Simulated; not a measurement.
Input:

Input:
```yaml
crystal:
  periodic: [false, false, false]
  atoms:
    - {symbol: C, position_ang: [0.22577584, 0.13547594, 1.40749977]}
    - {symbol: C, position_ang: [0.00742734, 0.07963315, 0.04508769]}
    - {symbol: H, position_ang: [0.38119463, 1.08236846, 1.90771855]}
    - {symbol: H, position_ang: [0.24731876, -0.75949738, 2.01389750]}
    - {symbol: C, position_ang: [-0.02844852, 1.23028516, -0.72802239]}
    - {symbol: H, position_ang: [0.12134138, 2.20489305, -0.28305230]}
    - {symbol: H, position_ang: [-0.20684708, 1.18897693, -1.79400529]}
    - {symbol: C, position_ang: [-0.18199788, -1.26143177, -0.62813139]}
    - {symbol: H, position_ang: [-0.36837223, -2.04988441, 0.10038942]}
    - {symbol: H, position_ang: [-1.02040204, -1.23565840, -1.32585567]}
    - {symbol: H, position_ang: [0.70922577, -1.53497315, -1.19769435]}
basis:
  gaussian:
    orbitals: def2-SVP
hamiltonian:
  xc: {name: PBE0}
magnetization: {spin_polarized: true, initial_magnetization: 1}
```

Question: Predict the final energy.

Answer: -156.26499 Eh (PBE0/def2-SVP). The basis has 91 functions.

It need not be the lowest isomer of its formula.
